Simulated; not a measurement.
Molecule: spiropentane, C₅H₈, net charge 0, singlet state. SMILES: C1CC12CC2
Structure (B3LYP-D3(BJ)/def2-TZVP minimum search):
```
C
C 1 1.4770
H 2 1.0830 1 118.52
H 2 1.0830 3 114.62 1 -147.87
C 1 1.4770 2 62.21 3 106.69
H 5 1.0830 1 118.52 2 106.69
H 5 1.0830 6 114.62 1 -147.87
C 1 1.4770 2 137.15 3 -122.74
H 8 1.0830 1 118.52 2 -122.74
H 8 1.0830 9 114.62 1 -147.87
C 1 1.4770 2 137.15 3 -23.88
H 11 1.0830 1 118.52 2 122.74
H 11 1.0830 12 114.62 1 147.87
```
Charge 0, spin multiplicity 1.

Property: atomisation energy (electronic, to ground-state atoms), in eV. Valence correlation only, unless marked. UHF or UKS for open shells. Spin-orbit coupling is left out. No relativistic terms. The coupled-cluster limit lacks core correlation, which all-electron functionals hold. CBS marks a two-point X^-3 extrapolation of the correlation energy; Hartree-Fock from the larger set. [CCSD(T)-MP2]/basis is that difference in the basis named.

```tsv
level	program	atomisation energy (eV)
HF/cc-pVDZ	unnamed code	40.92
```

Question: Predict the RI-MP2/CBS(cc-pVTZ,cc-pVQZ)+[CCSD(T)-MP2]/cc-pVTZ result.

Answer: 55.60 eV
